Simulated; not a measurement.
Chalcopyrite AgGaSe2 was calculated with PBEsol (PAW).

Numerical settings: plane-wave cutoff 560 eV, 8×8×8 k mesh, Fermi–Dirac smearing 0.01 eV, no spin polarisation, scalar-relativistic PAW data made under PBE.

Starting structure:

```
AgGaSe2
1.0
   -2.99500     2.99500     5.44000
    2.99500    -2.99500     5.44000
    2.99500     2.99500    -5.44000
Ga Ag Se
2 2 4
Direct
  0.50000   0.50000   0.00000
  0.25000   0.75000   0.50000
  0.00000   0.00000   0.00000
  0.75000   0.25000   0.50000
  0.87500   0.83500   0.46000
  0.16500   0.62500   0.04000
  0.37500   0.41500   0.54000
  0.58500   0.12500   0.96000
```

**Question.** Into what structure does the relaxation of cell and atoms lead at this level, with the symmetry of the start kept?

**Answer.** The volume shrinks by 0.4 %; final space group I-42d.
```
AgGaSe2
1.0
   -2.95806     2.95806     5.55220
    2.95806    -2.95806     5.55220
    2.95806     2.95806    -5.55220
Ga Ag Se
2 2 4
Direct
  0.50000   0.50000   0.00000
  0.25000   0.75000   0.50000
  0.00000   0.00000   0.00000
  0.75000   0.25000   0.50000
  0.87500   0.84991   0.47491
  0.15009   0.62500   0.02509
  0.37500   0.40009   0.52509
  0.59991   0.12500   0.97491
```
